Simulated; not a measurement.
Reaction: C2H6S (SMILES CCS) → C2H5S (SMILES CC[S], doublet) + H (doublet) (the H-S bond breaks)
Each species at its own B3LYP-D3(BJ)/def2-TZVP minimum, one conformer.

Total energies in hartree. Open shells are spin-unrestricted; no spin-orbit coupling. Correlated methods leave the cores frozen. No relativity. Where a partner has so few electrons that a lower coupled-cluster level is exact, that level stands in.

```csv
species,HF/cc-pV(T+d)Z,CCSD(T)/cc-pV(T+d)Z,HF/cc-pV(Q+d)Z,CCSD(T)/cc-pV(Q+d)Z,CCSD(T)/cc-pV(D+d)Z,CCSDT(Q)/cc-pV(D+d)Z
"1: C2H6S (ethanethiol, SMILES CCS)",-476.80680,-477.41208,-476.81570,-477.45475,-477.26037,-477.26211
"2: C2H5S (SMILES CC[S], doublet)",-476.20236,-476.76879,-476.21100,-476.80924,-476.62398,-476.62570
3: H (doublet),-0.49981,-0.49981,-0.49995,-0.49995,-0.49928,-0.49928
```

Question: Work out the bond dissociation energy (0 K, harmonic B3LYP-D3(BJ) zero-point energies) in kJ/mol: take Hartree-Fock from cc-pV(Q+d)Z, extrapolate the CCSD(T) correlation energy as X^-3 (X = 3, 4), and add CCSDT(Q) - CCSD(T) in cc-pV(D+d)Z. The further terms named in the bracket sum to -0.01022 hartree. 1 hartree = 2625.5 kJ/mol.

Answer: 
Species 1: correlation (64·(-0.63905) - 27·(-0.60528))/37 = -0.66369; step -0.00174; E1 = -476.81570 + (-0.66369) + (-0.00174) = -477.48113
Species 2: correlation (64·(-0.59824) - 27·(-0.56643))/37 = -0.62145; step -0.00172; E2 = -476.21100 + (-0.62145) + (-0.00172) = -476.83417
Species 3: correlation (64·(0.00000) - 27·(0.00000))/37 = 0.00000; step +0.00000; E3 = -0.49995 + (0.00000) + (+0.00000) = -0.49995
-1·E1 +1·E2 +1·E3 -0.01022 = 0.13679 hartree = 359.2 kJ/mol.
